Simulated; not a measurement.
The same calculation of C3H4S, SMILES CC1=CS1 as a Python script and as an input file (the Python package of the program (0.2.0)).

The script, `c3h4s_md.py`:
```python
"""A short Born-Oppenheimer trajectory of C3H4S."""

import dft as az
import numpy as np

GEOMETRY = """
C    -0.06790    1.02450   -0.18860
C     0.18400   -0.32900    0.00790
C    -0.17200   -1.53430    0.34430
S     1.56550   -1.37570   -0.14110
H     0.51860    1.69920    0.40720
H    -1.16000    1.29840    0.05000
H     0.06810    1.35460   -1.24160
H    -0.84400   -2.19470    0.70620
"""

c3h4s = az.Crystal.molecule()
for line in GEOMETRY.strip().splitlines():
    symbol, *xyz = line.split()
    c3h4s = c3h4s.atom(symbol, [float(v) for v in xyz])

calc = (
    c3h4s.calculation()
    .basis(gaussian="def2-SVP")
    .functional("hf")
    .md("nvt_nose_hoover", timestep=0.5, steps=30, temperature=800, initial_velocities="maxwell_boltzmann", seed=57, thermostat_time=20)
)
frames = []
out = calc.session().plan().execute(on_event=lambda e: frames.append(e["data"]) if e["event"] == "md_step" else None)
print("t (fs)   E_pot (eV)      E_kin (eV)   T (K)   d(0-1) (A)")
for f in frames[::2]:
    xyz = np.array(f["positions_ang"])
    print(f"{f['time_fs']:6.2f} {f['lagrangian_ev']:14.5f} {f['e_kin_ev']:10.5f} {f['temperature_k']:8.1f} {np.linalg.norm(xyz[0] - xyz[1]):9.4f}")
kept = np.array([f["conserved_ev"] for f in frames])
print(f"conserved energy moves by at most {1000 * np.ptp(kept):.3f} meV")
symbols = [site.symbol for site in c3h4s.cartesian_sites]
with open("last_frame.xyz", "w") as handle:
    handle.write(f"{len(symbols)}\nt = {frames[-1]['time_fs']} fs\n")
    handle.writelines("{:2s} {:10.5f} {:10.5f} {:10.5f}\n".format(s, *xyz) for s, xyz in zip(symbols, frames[-1]["positions_ang"]))
```

```console
$ python c3h4s_md.py
t (fs)   E_pot (eV)      E_kin (eV)   T (K)   d(0-1) (A)
  0.00   -13963.00094    0.62045    800.0    1.3907
  1.00   -13963.06122    0.67925    875.8    1.3971
  2.00   -13963.15676    0.77214    995.6    1.4112
  3.00   -13963.15689    0.77110    994.3    1.4313
  4.00   -13963.06040    0.67413    869.2    1.4547
  5.00   -13962.96035    0.57347    739.4    1.4785
  6.00   -13962.93925    0.55027    709.5    1.4998
  7.00   -13962.97346    0.58123    749.4    1.5168
  8.00   -13962.96620    0.57230    737.9    1.5285
  9.00   -13962.91195    0.51958    669.9    1.5347
 10.00   -13962.94837    0.55570    716.5    1.5359
 11.00   -13963.08775    0.69139    891.5    1.5329
 12.00   -13963.15984    0.76184    982.3    1.5267
 13.00   -13963.10970    0.71147    917.4    1.5181
 14.00   -13963.01842    0.61933    798.6    1.5083
 15.00   -13962.96306    0.56220    724.9    1.4982
conserved energy moves by at most 4.545 meV
```

`input.yaml`:
```yaml
crystal:
  periodic: [false, false, false]
  atoms:
    - { symbol: C, position_ang: [-0.0679, 1.0245, -0.1886] }
    - { symbol: C, position_ang: [0.184, -0.329, 0.0079] }
    - { symbol: C, position_ang: [-0.172, -1.5343, 0.3443] }
    - { symbol: S, position_ang: [1.5655, -1.3757, -0.1411] }
    - { symbol: H, position_ang: [0.5186, 1.6992, 0.4072] }
    - { symbol: H, position_ang: [-1.16, 1.2984, 0.05] }
    - { symbol: H, position_ang: [0.0681, 1.3546, -1.2416] }
    - { symbol: H, position_ang: [-0.844, -2.1947, 0.7062] }
basis:
  gaussian:
    orbitals: def2-SVP
hamiltonian:
  xc: hf
md:
  timestep: 0.5
  n_steps: 30
  ensemble: nvt_nose_hoover
  temperature: 800.0
  nose_hoover:
    tau: 20.0
  initial_velocities: maxwell_boltzmann
  seed: 57
```

What to keep in mind:
- Total energies depend on the basis set; only differences at equal settings carry meaning.
- The trajectory is only some femtoseconds long, so its temperature is not equilibrated; where the script doesn't relax first, it starts from a rough generated geometry.
- The temperature counts the internal degrees of freedom alone.
- It ran for 27 s on 1 thread of Arm Neoverse V2 (shared host), peak memory 0.21 GiB.

(Lines on the test bed's own set-up are left out of the output.)
